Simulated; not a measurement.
## LA phonon frequency at X of zinc-blende CdTe at several levels of theory

No measured frequency is used here.

```json
[
 {"level (code)": "LDA", "value (cm⁻¹)": "132", "cell (Å³/atom)": "32.90"},
 {"level (code)": "PBE", "value (cm⁻¹)": "120", "cell (Å³/atom)": "36.22"},
 {"level (code)": "r²SCAN", "value (cm⁻¹)": "132", "cell (Å³/atom)": "34.01"},
 {"level (code)": "B3LYP (VWN-RPA form)", "value (cm⁻¹)": "…", "cell (Å³/atom)": "37.14"},
 {"level (code)": "HSE06", "value (cm⁻¹)": "127", "cell (Å³/atom)": "35.33"},
 {"level (code)": "PBE0", "value (cm⁻¹)": "…", "cell (Å³/atom)": "35.22"}
]
```

### Question
Complete the blanks.

### Answer

- B3LYP (VWN-RPA form), value (cm⁻¹): 122
- PBE0, value (cm⁻¹): 128

Values are at the level's own relaxed cell; r²SCAN at the measured cell. Cutoffs and k meshes differ between the levels. The program's density-functional and Hartree–Fock values are scalar-relativistic unless marked +SOC, with PAW data made under PBE.
